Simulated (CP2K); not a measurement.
**A workflow on CS (carbon monosulfide)**

Wanted: energy and forces (PBE/STO-3G), then energy and gradient (PBE/3-21G), then energy and gradient (PBE/6-31G), then energy and forces (PBE/6-31G*), then energy and gradient (PBE/6-311G**), then energy and forces (PBE/6-311++G(2d,2p)) of CS (carbon monosulfide). 

Program for the calculation: CP2K 2026.2.

**1. The molecule**

The species is CS (2 atoms), meant as a singlet with charge 0. SMILES: `[C-]#[S+]`. The bond length is the measured one.

Bond lengths: C1–S2 1.535 Å.

**2. Energy and forces at PBE/STO-3G (run 1)**

calc.inp

```
&FORCE_EVAL
    METHOD Quickstep
    &DFT
        BASIS_SET_FILE_NAME ./sto_3g.basis
        POTENTIAL_FILE_NAME POTENTIAL
        ! Quickstep
        &QS
            METHOD GAPW
            EPS_DEFAULT 1.0E-10
        &END
        &MGRID
            CUTOFF 280
            REL_CUTOFF 50
            NGRIDS 4
        &END
        ! cluster boundary conditions
        &POISSON
            PERIODIC NONE
            POISSON_SOLVER MULTIPOLE
        &END
        ! SCF settings
        &SCF
            SCF_GUESS ATOMIC
            EPS_SCF 1.0E-06
            MAX_SCF 50
            &OT
                MINIMIZER DIIS
                PRECONDITIONER FULL_ALL
            &END
            &OUTER_SCF
                EPS_SCF 1.0E-06
                MAX_SCF 10
            &END
        &END
        ! exchange and correlation
        &XC
            &XC_FUNCTIONAL
                &GGA_X_PBE
                &END
                &GGA_C_PBE
                &END
            &END
        &END
        &PRINT
            &MOMENTS
                PERIODIC F
                REFERENCE COM
                MAX_MOMENT 1
            &END
            &MO_CUBES
                NLUMO 1
                NHOMO -1
                WRITE_CUBE F
            &END
            &HIRSHFELD OFF
            &END
        &END
    &END
    ! structure
    &SUBSYS
        ! box in angstrom
        &CELL
            ABC 8.2 8.2 9.7
            PERIODIC NONE
        &END
        &COORD
            SCALED T
            C    0.50000000   0.50000000   0.42087933
            S    0.50000000   0.50000000   0.57912067
        &END
        &KIND C
            BASIS_SET STO-3G
            POTENTIAL ALL
        &END
        &KIND S
            BASIS_SET STO-3G
            POTENTIAL ALL
        &END
    &END
    &PRINT
        &FORCES ON
        &END
    &END
&END

&GLOBAL
    PROJECT calc
    RUN_TYPE ENERGY_FORCE
    PRINT_LEVEL MEDIUM
&END
```

Launch:

```sh
OMP_NUM_THREADS=2 cp2k.psmp calc.inp > calc.out
```

Output, shortened:

```text
CP2K| version string:                                       CP2K version 2026.2
[...]
 GLOBAL| Method name                                                        CP2K
[...]
 GLOBAL| Run type                                                   ENERGY_FORCE
[...]
 DFT| Spin restricted Kohn-Sham (RKS) calculation                            RKS
 DFT| Multiplicity                                                             1
[...]
 DFT| Charge                                                                   0
[...]
 FUNCTIONAL| GGA_X_PBE:
[...]
 FUNCTIONAL| GGA_C_PBE:
[...]
 QS| Method:                                                                GAPW
[...]
 QS| Density cutoff [a.u.]:                                                140.0
[...]
 QS| Relative density cutoff [a.u.]:                                        25.0
[...]
                             - Atoms:                                          2
[...]
                             - Spherical basis functions:                     14
[...]
 Number of electrons:                                                         22
[...]
     1 OT DIIS     0.15E+00    0.2     0.53471830      -425.7057651794 -4.26E+02
[...]
    31 OT DIIS     0.15E+00    0.2     0.00000089      -431.0894895600 -1.66E-10
  *** SCF run converged in    31 steps ***
[...]
  Overlap energy of the core charge distribution:               0.00000357317994
  Self energy of the core charge distribution:               -201.05623874789126
  Core Hamiltonian energy:                                   -229.59551881675657
  Hartree energy:                                              34.64908577509387
  Exchange-correlation energy:                                 -5.98638637468172
[...]
                     Mulliken Population Analysis
 #  Atom  Element  Kind  Atomic population                           Net charge
       1     C        1          6.206430                             -0.206430
       2     S        2         15.793570                              0.206430
 # Total charge                             22.000000                 -0.000000
[...]
  Dipole moment [Debye]
    X=  0.1006756E-04 Y=  0.6377739E-05 Z=  0.1602671E+01  Total=      1.6026706
[...]
 HOMO - LUMO gap [eV] :    4.425782
[...]
 ENERGY| Total FORCE_EVAL ( QS ) energy [hartree]           -431.089489560100162
 FORCES| Atomic forces [hartree/bohr]
 FORCES|   Atom     x               y               z               |f|
 FORCES|      1 -1.20844377E-06  2.40643686E-06 -5.42305217E-02   5.42305218E-02
 FORCES|      2  1.20975917E-06 -2.40488558E-06  5.42729107E-02   5.42729107E-02
 FORCES| Sum     1.31540021E-09  1.55127656E-09  4.23889623E-05
 FORCES| Total atomic force                                       4.23889624E-05
[...]
```

Wall time 9 s (2 threads of Intel Xeon Platinum 8559C (Emerald Rapids), shared host); peak memory 0.51 GiB.

**3. Energy and gradient at PBE/3-21G (run 2)**

job.inp

```
&force_eval
  method QS
  &dft
    basis_set_file_name ./3_21g.basis
    potential_file_name POTENTIAL
    charge 0
    multiplicity 1
    &qs
      method GAPW
      eps_default 1.0E-10
    &end qs
    &mgrid
      cutoff 280
      rel_cutoff 50
      ngrids 4
    &end mgrid
    &poisson
      periodic NONE
      poisson_solver MULTIPOLE
    &end poisson
    &scf
      scf_guess ATOMIC
      eps_scf 1.0E-06
      max_scf 50
      &ot ON
        minimizer DIIS
        preconditioner FULL_ALL
      &end ot
      &outer_scf
        eps_scf 1.0E-06
        max_scf 10
      &end outer_scf
    &end scf
    &xc
      &xc_functional
        &gga_x_pbe
        &end gga_x_pbe
        &gga_c_pbe
        &end gga_c_pbe
      &end xc_functional
    &end xc
    &print
      &moments
        periodic F
        reference COM
        max_moment 1
      &end moments
      &mo_cubes
        nlumo 1
        nhomo -1
        write_cube F
      &end mo_cubes
      &hirshfeld OFF
      &end hirshfeld
    &end print
  &end dft
  &subsys
    &cell
      abc [angstrom] 8.2 8.2 9.7
      periodic NONE
    &end cell
    &coord
      SCALED T
      C    0.50000000   0.50000000   0.42087933
      S    0.50000000   0.50000000   0.57912067
    &end coord
    &kind C
      basis_set 3-21G
      potential ALL
    &end kind
    &kind S
      basis_set 3-21G
      potential ALL
    &end kind
  &end subsys
  &print
    &forces ON
    &end forces
  &end print
&end force_eval

&global
  project_name job
  run_type ENERGY_FORCE
  print_level MEDIUM
&end global
```

Launch:

```sh
OMP_NUM_THREADS=2 cp2k.psmp job.inp > job.out
```

Output, shortened:

```text
CP2K| version string:                                       CP2K version 2026.2
[...]
 GLOBAL| Method name                                                        CP2K
[...]
 GLOBAL| Run type                                                   ENERGY_FORCE
[...]
 DFT| Spin restricted Kohn-Sham (RKS) calculation                            RKS
 DFT| Multiplicity                                                             1
[...]
 DFT| Charge                                                                   0
[...]
 FUNCTIONAL| GGA_X_PBE:
[...]
 FUNCTIONAL| GGA_C_PBE:
[...]
 QS| Method:                                                                GAPW
[...]
 QS| Density cutoff [a.u.]:                                                140.0
[...]
 QS| Relative density cutoff [a.u.]:                                        25.0
[...]
                             - Atoms:                                          2
[...]
                             - Spherical basis functions:                     22
[...]
 Number of electrons:                                                         22
[...]
     1 OT DIIS     0.15E+00    0.3     0.69549550      -420.7010663650 -4.21E+02
[...]
    48 OT DIIS     0.15E+00    0.3     0.00000085      -433.7846500829 -4.33E-10
  *** SCF run converged in    48 steps ***
[...]
  Overlap energy of the core charge distribution:               0.00000357317994
  Self energy of the core charge distribution:               -201.05623874789126
  Core Hamiltonian energy:                                   -233.72492355668135
  Hartree energy:                                              36.59964426073530
  Exchange-correlation energy:                                 -8.59061339908925
[...]
  Dipole moment [Debye]
    X=  0.5550340E-04 Y=  0.4412088E-04 Z=  0.1486278E+01  Total=      1.4862783
[...]
 HOMO - LUMO gap [eV] :    4.051778
[...]
 ENERGY| Total FORCE_EVAL ( QS ) energy [hartree]           -433.784650082956489
 FORCES| Atomic forces [hartree/bohr]
 FORCES|   Atom     x               y               z               |f|
 FORCES|      1 -1.12122871E-06 -6.94731187E-07 -7.01120140E-02   7.01120140E-02
 FORCES|      2  1.12301255E-06  6.96200118E-07  7.06699911E-02   7.06699911E-02
 FORCES| Sum     1.78384098E-09  1.46893156E-09  5.57977126E-04
 FORCES| Total atomic force                                       5.57977126E-04
[...]
```

Wall time 15 s (2 threads of Intel Xeon Platinum 8559C (Emerald Rapids), shared host); peak memory 0.51 GiB.

Run 3 isn't shown in full; the table further down has it.

**4. Energy and forces at PBE/6-31G(d) (spherical functions) (run 4)**

run.inp

```
&GLOBAL
    PROJECT run
    RUN_TYPE ENERGY_FORCE
    PRINT_LEVEL MEDIUM
&END GLOBAL

&FORCE_EVAL
    METHOD QS
    &DFT
        BASIS_SET_FILE_NAME ./6_31gs.basis
        POTENTIAL_FILE_NAME POTENTIAL
        CHARGE 0
        MULTIPLICITY 1
        ! Quickstep
        &QS
            METHOD GAPW
            EPS_DEFAULT 1.0E-10
        &END QS
        &MGRID
            CUTOFF 280
            REL_CUTOFF 50
            NGRIDS 4
        &END MGRID
        &POISSON
            PERIODIC NONE
            POISSON_SOLVER MULTIPOLE
        &END POISSON
        &SCF
            SCF_GUESS ATOMIC
            EPS_SCF 1.0E-06
            MAX_SCF 50
            &OT ON
                MINIMIZER DIIS
                PRECONDITIONER FULL_ALL
            &END OT
            &OUTER_SCF
                EPS_SCF 1.0E-06
                MAX_SCF 10
            &END OUTER_SCF
        &END SCF
        ! functional
        &XC
            &XC_FUNCTIONAL
                &GGA_X_PBE
                &END GGA_X_PBE
                &GGA_C_PBE
                &END GGA_C_PBE
            &END XC_FUNCTIONAL
        &END XC
        &PRINT
            &MOMENTS
                PERIODIC F
                REFERENCE COM
                MAX_MOMENT 1
            &END MOMENTS
            &MO_CUBES
                NLUMO 1
                NHOMO -1
                WRITE_CUBE F
            &END MO_CUBES
            &HIRSHFELD OFF
            &END HIRSHFELD
        &END PRINT
    &END DFT
    ! structure
    &SUBSYS
        &CELL
            ABC [angstrom] 8.2 8.2 9.7
            PERIODIC NONE
        &END CELL
        &COORD
            SCALED T
            C    0.50000000   0.50000000   0.42087933
            S    0.50000000   0.50000000   0.57912067
        &END COORD
        &KIND C
            BASIS_SET 6-31Gs
            POTENTIAL ALL
        &END KIND
        &KIND S
            BASIS_SET 6-31Gs
            POTENTIAL ALL
        &END KIND
    &END SUBSYS
    &PRINT
        &FORCES ON
        &END FORCES
    &END PRINT
&END FORCE_EVAL
```

Launch:

```sh
OMP_NUM_THREADS=2 cp2k.psmp -i run.inp -o run.out
```

Output, shortened:

```text
CP2K| version string:                                       CP2K version 2026.2
[...]
 GLOBAL| Method name                                                        CP2K
[...]
 GLOBAL| Run type                                                   ENERGY_FORCE
[...]
 DFT| Spin restricted Kohn-Sham (RKS) calculation                            RKS
 DFT| Multiplicity                                                             1
[...]
 DFT| Charge                                                                   0
[...]
 FUNCTIONAL| GGA_X_PBE:
[...]
 FUNCTIONAL| GGA_C_PBE:
[...]
 QS| Method:                                                                GAPW
[...]
 QS| Density cutoff [a.u.]:                                                140.0
[...]
 QS| Relative density cutoff [a.u.]:                                        25.0
[...]
                             - Atoms:                                          2
[...]
                             - Spherical basis functions:                     32
[...]
 Number of electrons:                                                         22
[...]
     1 OT DIIS     0.15E+00    0.3     1.15101242      -391.0018510305 -3.91E+02
[...]
    15 OT DIIS     0.15E+00    0.3     0.00000043      -435.9689476186 -2.49E-08
  *** SCF run converged in    15 steps ***
[...]
  Overlap energy of the core charge distribution:               0.00000357317994
  Self energy of the core charge distribution:               -201.05623874789126
  Core Hamiltonian energy:                                   -235.98963381751852
  Hartree energy:                                              34.05440924290064
  Exchange-correlation energy:                                 -4.53227264037258
[...]
  Dipole moment [Debye]
    X= -0.3726142E-06 Y=  0.1099142E-05 Z=  0.1632915E+01  Total=      1.6329154
[...]
 HOMO - LUMO gap [eV] :    4.042708
[...]
 ENERGY| Total FORCE_EVAL ( QS ) energy [hartree]           -435.968947639340854
 FORCES| Atomic forces [hartree/bohr]
 FORCES|   Atom     x               y               z               |f|
 FORCES|      1  2.30808209E-08  5.92610558E-09 -2.80623074E-02   2.80623074E-02
 FORCES|      2 -2.24921769E-08 -5.33179316E-09  2.80617087E-02   2.80617087E-02
 FORCES| Sum     5.88644008E-10  5.94312418E-10 -5.98716181E-07
 FORCES| Total atomic force                                       5.98716765E-07
[...]
```

Run time: 22 s. Hardware: 2 threads of Intel Xeon Platinum 8559C (Emerald Rapids), shared host; peak memory 0.51 GiB.

Run 5 isn't shown in full; the table further down has it.

**5. Energy and gradient at PBE/6-311++G(2d,2p) (run 6)**

qs.inp

```
&GLOBAL
    PROJECT_NAME qs
    RUN_TYPE ENERGY_FORCE
    PRINT_LEVEL MEDIUM
&END GLOBAL
&FORCE_EVAL
    METHOD QS
    &DFT
        BASIS_SET_FILE_NAME ./6_311ppg_2d_2p.basis
        POTENTIAL_FILE_NAME POTENTIAL
        CHARGE 0
        MULTIPLICITY 1
        &QS
            METHOD GAPW
            EPS_DEFAULT 1.0E-10
        &END QS
        &MGRID
            CUTOFF 280
            REL_CUTOFF 50
            NGRIDS 4
        &END MGRID
        &POISSON
            PERIODIC NONE
            POISSON_SOLVER MULTIPOLE
        &END POISSON
        &SCF
            SCF_GUESS ATOMIC
            EPS_SCF 1.0E-06
            MAX_SCF 50
            &OT ON
                MINIMIZER DIIS
                PRECONDITIONER FULL_ALL
            &END OT
            &OUTER_SCF
                EPS_SCF 1.0E-06
                MAX_SCF 10
            &END OUTER_SCF
        &END SCF
        &XC
            &XC_FUNCTIONAL
                &GGA_X_PBE
                &END GGA_X_PBE
                &GGA_C_PBE
                &END GGA_C_PBE
            &END XC_FUNCTIONAL
        &END XC
        &PRINT
            &MOMENTS
                PERIODIC F
                REFERENCE COM
                MAX_MOMENT 1
            &END MOMENTS
            &MO_CUBES
                NLUMO 1
                NHOMO -1
                WRITE_CUBE F
            &END MO_CUBES
            &HIRSHFELD OFF
            &END HIRSHFELD
        &END PRINT
    &END DFT
    &SUBSYS
        &CELL
            ABC [angstrom] 8.2 8.2 9.7
            PERIODIC NONE
        &END CELL
        &COORD
            SCALED T
            C    0.50000000   0.50000000   0.42087933
            S    0.50000000   0.50000000   0.57912067
        &END COORD
        &KIND C
            BASIS_SET 6-311ppG2d2p
            POTENTIAL ALL
        &END KIND
        &KIND S
            BASIS_SET 6-311ppG2d2p
            POTENTIAL ALL
        &END KIND
    &END SUBSYS
    &PRINT
        &FORCES ON
        &END FORCES
    &END PRINT
&END FORCE_EVAL
```

Launch:

```sh
OMP_NUM_THREADS=2 cp2k.psmp -i qs.inp > qs.out 2>&1
```

Output, shortened:

```text
CP2K| version string:                                       CP2K version 2026.2
[...]
 GLOBAL| Method name                                                        CP2K
[...]
 GLOBAL| Run type                                                   ENERGY_FORCE
[...]
 DFT| Spin restricted Kohn-Sham (RKS) calculation                            RKS
 DFT| Multiplicity                                                             1
[...]
 DFT| Charge                                                                   0
[...]
 FUNCTIONAL| GGA_X_PBE:
[...]
 FUNCTIONAL| GGA_C_PBE:
[...]
 QS| Method:                                                                GAPW
[...]
 QS| Density cutoff [a.u.]:                                                140.0
[...]
 QS| Relative density cutoff [a.u.]:                                        25.0
[...]
                             - Atoms:                                          2
[...]
                             - Spherical basis functions:                     62
[...]
 Number of electrons:                                                         22
[...]
     1 OT DIIS     0.15E+00    0.3     0.38595554      -426.0641413160 -4.26E+02
[...]
    44 OT DIIS     0.15E+00    0.3     0.00000082      -436.0166422849 -1.33E-09
  *** SCF run converged in    44 steps ***
[...]
  Overlap energy of the core charge distribution:               0.00000357317994
  Self energy of the core charge distribution:               -201.05623874789126
  Core Hamiltonian energy:                                   -236.06864658574702
  Hartree energy:                                              34.98631981707955
  Exchange-correlation energy:                                 -4.87046462592260
[...]
  Dipole moment [Debye]
    X=  0.1834552E-04 Y=  0.6129466E-05 Z=  0.2044063E+01  Total=      2.0440626
[...]
 HOMO - LUMO gap [eV] :    4.028732
[...]
 ENERGY| Total FORCE_EVAL ( QS ) energy [hartree]           -436.016642285290345
 FORCES| Atomic forces [hartree/bohr]
 FORCES|   Atom     x               y               z               |f|
 FORCES|      1 -8.06576642E-07  1.37390062E-06 -1.50631616E-02   1.50631617E-02
 FORCES|      2  8.06948727E-07 -1.37356334E-06  1.50634922E-02   1.50634923E-02
 FORCES| Sum     3.72084105E-10  3.37283830E-10  3.30593264E-07
 FORCES| Total atomic force                                       3.30593645E-07
[...]
```

It took 17 s on 2 threads of Intel Xeon Platinum 8559C (Emerald Rapids), shared host; peak memory 0.51 GiB.

**6. All runs side by side**

```csv
run,level,energy (Eh),dipole moment (D),HOMO energy (eV),LUMO energy (eV),wall time
1,PBE/STO-3G,-431.089490,1.60,-3.53,0.89,9 s
2,PBE/3-21G,-433.784650,1.49,-7.01,-2.96,15 s
3,PBE/6-31G,-435.928157,1.44,-7.02,-2.98,18 s
4,PBE/6-31G* (spherical functions),-435.968948,1.63,-7.01,-2.97,22 s
5,PBE/6-311G**,-436.009986,1.90,-7.21,-3.14,20 s
6,"PBE/6-311++G(2d,2p)",-436.016642,2.04,-7.36,-3.34,17 s
```

**7. Outcome**

| quantity | value |
| --- | --- |
| run 6, PBE/6-311++G(2d,2p): total energy | -436.01664 Eh |
| run 6, PBE/6-311++G(2d,2p): dipole moment | 2.04 D |
| run 6, PBE/6-311++G(2d,2p): HOMO energy | -7.36 eV |
| run 6, PBE/6-311++G(2d,2p): LUMO energy | -3.34 eV |
| run 6, PBE/6-311++G(2d,2p): HOMO–LUMO gap | 4.03 eV |
| run 6, PBE/6-311++G(2d,2p): largest force on an atom | 0.775 eV/Å |

In words: The dipole moment (its size) runs from 1.44 D (PBE/6-31G) to 2.04 D (PBE/6-311++G(2d,2p)). The HOMO–LUMO gap runs from 4.03 eV (PBE/6-311++G(2d,2p)) to 4.43 eV (PBE/STO-3G). In run 1 the basis is minimal, so the values are rough. All runs together took 100 s, the longest 22 s.
